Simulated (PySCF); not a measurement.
**Calibrating a computed adiabatic ionisation energy**

Level of theory: ωB97X-D3(BJ)/ma-def2-TZVP single points in PySCF, grid level 2; every species was optimised with PBE0-D3(BJ)/ma-def2-SVP. The prefix ma- adds one diffuse s and one diffuse p function on all atoms but H. Zero-point energies come from unscaled PBE0-D3(BJ)/ma-def2-SVP harmonic frequencies.

| molecule | computed / eV | measured / eV |
| --- | --- | --- |
| `C1=CCCCC1` (C6H10) | 8.69 | 8.95 |
| 2-propynyl, `C#C[CH2]` (C3H3•, doublet) | 8.76 | 8.67 |
| cyclobutene, `C1=CCC1` (C4H6) | 9.19 | ? |
| `C=CCCl` (C3H5Cl) | 9.93 | 10.05 |
| vinyl fluoride, `C=CF` (C2H3F) | 10.15 | 10.36 |
| acetylene, `C#C` (C2H2) | 11.23 | 11.40 |

**Question.** Fit a straight line to the complete rows and predict the measured value of cyclobutene, `C1=CCC1` (C4H6).

**Answer.** measured = -0.234 + 1.038·computed (5 points, rms 0.12 eV, correlation 0.993). At 9.19 this gives 9.31 eV; the measured value is 9.43 eV, so the fit is off by 0.12.

Measured values: NIST Chemistry WebBook, evaluated or the median of agreeing entries.

(cyclobutene) Run with `OMP_NUM_THREADS=1 python redox_run.py task.json out` on 1 thread of AMD EPYC 7R43 64-Core, a shared host. Structures, frequencies and single points: 7.7 min of wall time.
